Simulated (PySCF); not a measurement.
# UB3LYP/6-31G(d) (spherical functions) run of HS (SMILES [SH])

What is the energy change on altering one bond length of HS at UB3LYP/6-31G* (spherical functions)? Input form: a Python script.

Program for the calculation: PySCF 2.14.0.

11 further runs of the same task are left out: 11 set aside as unsound or not needed.

### Step 1. The molecule

HS has 2 atoms, charge 0, and is taken as a doublet. SMILES: `[SH]`. The coordinates come from a GFN2-xTB relaxation.

Bond lengths: S1–H2 1.330 Å.

### Step 2. A single-point energy at UB3LYP/6-31G(d) (spherical functions)

run.py

```python
from pyscf import gto, dft

system = gto.M(
    atom=[
    ('S', (0.568010, -0.185670, 0.292090)),
    ('H', (-0.568010, 0.185670, -0.292090)),
],
    verbose=3,
    spin=1,
    charge=0,
    max_memory=1860,
    basis='6-31g*',
)

mf = dft.UKS(system)
mf.xc = 'b3lyp'
mf.grids.level = 5
mf.conv_tol = 1e-10
mf.kernel()
if not mf.converged:
    mf = mf.newton().run(mf.mo_coeff, mf.mo_occ)

e_final = mf.e_tot
print('E(%s) = %.9f' % ('B3LYP', e_final))
```

On the command line:

```
$ OMP_NUM_THREADS=1 python run.py
```

The program printed:

```text
WARN: HOMO -0.282987046859274 >= LUMO -0.282987046859275

converged SCF energy = -398.736728113358  <S^2> = 0.75241072  2S+1 = 2.0024093
E(B3LYP) = -398.736728113
```

Wall time 2.1 s (1 thread of Arm Neoverse V1, shared host); peak memory 0.18 GiB.

### Step 3. The distorted shape at the same level

run.py

```python
from pyscf import gto, dft

molecule = gto.M(
    atom='''
S      2.146844    -0.701755     1.103980
H     -1.073383     0.350865    -0.551970
''',
    unit='bohr',
    spin=1,
    verbose=3,
    max_memory=1860,
    basis='6-31g*',
    charge=0,
)

mf = dft.UKS(molecule)
mf.xc = 'b3lyp'
mf.grids.level = 5
mf.conv_tol = 1e-10
mf.kernel()
if not mf.converged:
    mf = mf.newton().run(mf.mo_coeff, mf.mo_occ)

energy = mf.e_tot
print('E(%s) = %.9f' % ('B3LYP', energy))
```

On the command line:

```
$ OMP_NUM_THREADS=1 python run.py
```

The program printed:

```text
converged SCF energy = -398.664414494296  <S^2> = 0.78352337  2S+1 = 2.033247
E(B3LYP) = -398.664414494
```

It took 2.3 s on 1 thread of Arm Neoverse V1, shared host; peak memory 0.18 GiB.

### Step 4. Outcome

At UB3LYP/6-31G* (spherical functions):

| quantity | value |
| --- | --- |
| first shape: total energy | -398.73673 Eh |
| first shape: dipole moment | 1.08 D |
| first shape: HOMO energy (highest over α and β) | -7.05 eV |
| first shape: LUMO energy (lowest over α and β) | -4.86 eV |
| first shape: ⟨S²⟩ | 0.752 |
| distorted shape: total energy | -398.66441 Eh |
| distorted shape: dipole moment | 0.69 D |
| distorted shape: HOMO energy (highest over α and β) | -7.06 eV |
| distorted shape: LUMO energy (lowest over α and β) | -4.84 eV |
| distorted shape: ⟨S²⟩ | 0.784 |
| energy change with the S1–H2 bond stretched from 1.330 to 1.995 Å | 1.968 eV |

**Reading.** With the S1–H2 bond stretched from 1.330 to 1.995 Å the energy rises by 1.97 eV (190 kJ/mol). The first shape isn't relaxed at this level, so the change isn't measured from a minimum.
